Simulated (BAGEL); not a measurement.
**C2H4N2S2 (dithiooxamide) at HF/cc-pVDZ (density fitting with cc-pvqz-jkfit)**

What is the energy change on altering one bond length of C2H4N2S2 (dithiooxamide) at HF/cc-pVDZ (density fitting with cc-pvqz-jkfit)? 

The calculation is run with BAGEL 1.2.2.

1 further run of the same task is left out (it didn't finish).

**1. The structure to begin with**

C2H4N2S2: 10 atoms, total charge 0, spin state singlet. SMILES: `NC(=S)C(N)=S`. The coordinates come from a PBE0-D4/def2-TZVP relaxation. This is one conformer, not always the lowest.

Bond lengths: N1–C2 1.321 Å, C2–S3 1.650 Å, C2–C4 1.525 Å, C4–N5 1.321 Å, C4–S6 1.650 Å, N1–H7 1.005 Å, N1–H8 1.016 Å, N5–H9 1.005 Å, N5–H10 1.016 Å. Some angles: N1–C2–S3 124.8°, N1–C2–C4 113.2°, S3–C2–C4 121.9°, C2–C4–N5 113.2°, C2–C4–S6 121.9°, N5–C4–S6 124.9°, C2–N1–H7 120.0°, C2–N1–H8 117.5°, C4–N5–H9 120.0°, C4–N5–H10 117.5°.

**2. The energy at HF/cc-pVDZ (density fitting with cc-pvqz-jkfit)**

The input, input.json:

```json
{ "bagel" : [

{
  "title" : "molecule",
  "basis" : "cc-pvdz.json",
  "df_basis" : "cc-pvqz-jkfit",
  "angstrom" : true,
  "geometry" : [
    { "atom" : "N", "xyz" : [      -0.347910,      -1.722200,      -0.181910 ] },
    { "atom" : "C", "xyz" : [       0.400040,      -0.634870,      -0.136620 ] },
    { "atom" : "S", "xyz" : [       2.036290,      -0.606420,      -0.348500 ] },
    { "atom" : "C", "xyz" : [      -0.400050,       0.634870,       0.136590 ] },
    { "atom" : "N", "xyz" : [       0.347930,       1.722180,       0.182050 ] },
    { "atom" : "S", "xyz" : [      -2.036330,       0.606450,       0.348210 ] },
    { "atom" : "H", "xyz" : [       0.075460,      -2.616530,      -0.356020 ] },
    { "atom" : "H", "xyz" : [      -1.347380,      -1.611350,      -0.035640 ] },
    { "atom" : "H", "xyz" : [      -0.075460,       2.616520,       0.356070 ] },
    { "atom" : "H", "xyz" : [       1.347390,       1.611330,       0.035790 ] }
  ]
},

{ "title" : "hf" },

{ "title" : "print", "file" : "orbitals.molden", "orbitals" : true }

]}
```

The basis set cc-pVDZ is read from a file made from the Basis Set Exchange's data (not shown).

Launch:

```
$ BAGEL_NUM_THREADS=1 BAGEL input.json > input.out
```

Output:

```text
* using 1 threads per process

  ===============================================================
  ===============================================================

  *** Geometry ***

  { "atom" : "N", "xyz" : [     -0.657455,     -3.254486,     -0.343760 ] },
  { "atom" : "C", "xyz" : [      0.755966,     -1.199730,     -0.258174 ] },
  { "atom" : "S", "xyz" : [      3.848030,     -1.145968,     -0.658570 ] },
  { "atom" : "C", "xyz" : [     -0.755985,      1.199730,      0.258118 ] },
  { "atom" : "N", "xyz" : [      0.657492,      3.254449,      0.344025 ] },
  { "atom" : "S", "xyz" : [     -3.848106,      1.146024,      0.658022 ] },
  { "atom" : "H", "xyz" : [      0.142599,     -4.944525,     -0.672780 ] },
  { "atom" : "H", "xyz" : [     -2.546179,     -3.045010,     -0.067350 ] },
  { "atom" : "H", "xyz" : [     -0.142599,      4.944506,      0.672875 ] },
  { "atom" : "H", "xyz" : [      2.546198,      3.044972,      0.067633 ] },

  Number of auxiliary basis functions:      924

  Since a DF basis is specified, we compute 2- and 3-index integrals:
    o Being stored without compression. Storage requirement is 0.093 GB

  Number of basis functions:      112
  Number of electrons      :       62

    * METHOD: MOLECULE                             1.20

  *** RHF ***

  === Nuclear Repulsion ===
   339.8026636904

      * DIIS with orbital gradients will be used.

  === RHF iteration (cc-pvdz.json) ===
      0       -981.79996309          0.01303687           0.38
      1       -981.97379558          0.00878751           0.37
      2       -982.04329747          0.00131729           0.37
      3       -982.04623925          0.00020838           0.37
      4       -982.04633427          0.00008260           0.37
      5       -982.04635606          0.00003898           0.38
      6       -982.04635931          0.00001953           0.38
      7       -982.04636011          0.00000625           0.37
      8       -982.04636025          0.00000395           0.37
      9       -982.04636030          0.00000124           0.37
     10       -982.04636031          0.00000040           0.37
     11       -982.04636031          0.00000012           0.36
     12       -982.04636031          0.00000004           0.37
     13       -982.04636031          0.00000002           0.36
     14       -982.04636031          0.00000001           0.37
    * SCF iteration converged.

    * Permanent dipole moment:
           (    0.000012,     0.000025,    -0.000172) a.u.

    * METHOD: HF                                   6.13

    * METHOD: PRINT                                0.03

  ===============================================================
```

Wall time 7.5 s (1 thread of Arm Neoverse V1, shared host); peak memory 0.3 GiB.

**3. The distorted shape**

The input, job.json:

```json
{ "bagel" : [

{
  "title" : "molecule",
  "basis" : "cc-pvdz.json",
  "df_basis" : "cc-pvqz-jkfit",
  "angstrom" : "true",
  "geometry" : [
    { "atom" : "N", "xyz" : [      -0.411423,      -1.588035,      -0.155790 ] },
    { "atom" : "C", "xyz" : [       0.336527,      -0.500705,      -0.110500 ] },
    { "atom" : "S", "xyz" : [       1.972777,      -0.472255,      -0.322380 ] },
    { "atom" : "C", "xyz" : [      -0.463563,       0.769035,       0.162710 ] },
    { "atom" : "N", "xyz" : [       0.284417,       1.856345,       0.208170 ] },
    { "atom" : "S", "xyz" : [      -2.099843,       0.740615,       0.374330 ] },
    { "atom" : "H", "xyz" : [       0.075460,      -2.616530,      -0.356020 ] },
    { "atom" : "H", "xyz" : [      -1.410893,      -1.477185,      -0.009520 ] },
    { "atom" : "H", "xyz" : [      -0.138973,       2.750685,       0.382190 ] },
    { "atom" : "H", "xyz" : [       1.283877,       1.745495,       0.061910 ] }
  ]
},

{ "title" : "hf" },

{ "title" : "print", "file" : "orbitals.molden", "orbitals" : "true" }

]}
```

The basis set cc-pVDZ is read from a file made from the Basis Set Exchange's data (not shown).

Launch:

```
$ BAGEL_NUM_THREADS=1 BAGEL job.json > job.out
```

Output:

```text
* using 1 threads per process

  ===============================================================
  ===============================================================

  *** Geometry ***

  { "atom" : "N", "xyz" : [     -0.777477,     -3.000951,     -0.294400 ] },
  { "atom" : "C", "xyz" : [      0.635944,     -0.946195,     -0.208815 ] },
  { "atom" : "S", "xyz" : [      3.728008,     -0.892433,     -0.609210 ] },
  { "atom" : "C", "xyz" : [     -0.876007,      1.453266,      0.307477 ] },
  { "atom" : "N", "xyz" : [      0.537470,      3.507984,      0.393384 ] },
  { "atom" : "S", "xyz" : [     -3.968128,      1.399560,      0.707381 ] },
  { "atom" : "H", "xyz" : [      0.142599,     -4.944525,     -0.672780 ] },
  { "atom" : "H", "xyz" : [     -2.666201,     -2.791475,     -0.017990 ] },
  { "atom" : "H", "xyz" : [     -0.262621,      5.198041,      0.722234 ] },
  { "atom" : "H", "xyz" : [      2.426176,      3.298508,      0.116993 ] },

  Number of auxiliary basis functions:      924

  Since a DF basis is specified, we compute 2- and 3-index integrals:
    o Being stored without compression. Storage requirement is 0.093 GB

  Number of basis functions:      112
  Number of electrons      :       62

    * METHOD: MOLECULE                             1.19

  *** RHF ***

  === Nuclear Repulsion ===
   339.0007242618

      * DIIS with orbital gradients will be used.

  === RHF iteration (cc-pvdz.json) ===
      0       -981.78874413          0.01267996           0.34
      1       -981.95678042          0.00865233           0.33
      2       -982.02579655          0.00131093           0.35
      3       -982.02876641          0.00021734           0.35
      4       -982.02886785          0.00010034           0.34
      5       -982.02888897          0.00004839           0.33
      6       -982.02889417          0.00001923           0.35
      7       -982.02889530          0.00000647           0.34
      8       -982.02889541          0.00000366           0.35
      9       -982.02889545          0.00000157           0.34
     10       -982.02889546          0.00000052           0.35
     11       -982.02889546          0.00000028           0.33
     12       -982.02889546          0.00000008           0.33
     13       -982.02889546          0.00000003           0.35
     14       -982.02889546          0.00000002           0.34
     15       -982.02889546          0.00000001           0.34
    * SCF iteration converged.

    * Permanent dipole moment:
           (   -0.010298,     0.083564,     0.012239) a.u.

    * METHOD: HF                                   6.04

    * METHOD: PRINT                                0.03

  ===============================================================
```

It took 7.5 s on 1 thread of Arm Neoverse V1, shared host; peak memory 0.3 GiB.

**4. Summary of results**

At HF/cc-pVDZ (density fitting with cc-pvqz-jkfit):

```
                                                         quantity          value
                                        first shape: total energy  -982.04636 Eh
                                       first shape: dipole moment         0.00 D
                                         first shape: HOMO energy       -9.09 eV
                                         first shape: LUMO energy        1.00 eV
                                       first shape: HOMO–LUMO gap       10.09 eV
                                    distorted shape: total energy  -982.02890 Eh
                                   distorted shape: dipole moment         0.22 D
                                     distorted shape: HOMO energy       -9.05 eV
                                     distorted shape: LUMO energy        1.04 eV
                                   distorted shape: HOMO–LUMO gap       10.09 eV
energy change with the N1–H7 bond stretched from 1.005 to 1.155 Å       0.475 eV
```

What this shows: With the N1–H7 bond stretched from 1.005 to 1.155 Å the energy rises by 0.48 eV (11.0 kcal/mol). The first shape isn't relaxed at this level, so the change isn't measured from a minimum.
